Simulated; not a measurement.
Input file:

```yaml
crystal:
  periodic: [false, false, false]
  atoms:
    - {symbol: Ti, position_ang: [0.000000, 0.000000, 0.000000]}
    - {symbol: H, position_ang: [0.000000, 0.000000, 1.753968]}
basis:
  gaussian: {orbitals: def2-TZVPP}
total_charge: 1
magnetization: {spin_polarized: false, initial_magnetization: 2}
correlation: {method: fci, electrons: all, diis_vectors: 2}
output: {forces: true}
```

```sh
$ dft run in.yaml --threads 1 --pin off --events-out ev --progress --plain --max-ram 2393MiB
```

**Question.** How does this run end?

**Answer.** Refused. The settings were drawn as a stress test.
```
Error: "diis_vectors" apply only to coupled cluster; leave them out
```

Time and hardware: the calculation behind this (2 atoms in its input) lasted 0.03 s of wall time on one thread of Arm Neoverse V2. The host was shared with other jobs. The program was a development build.
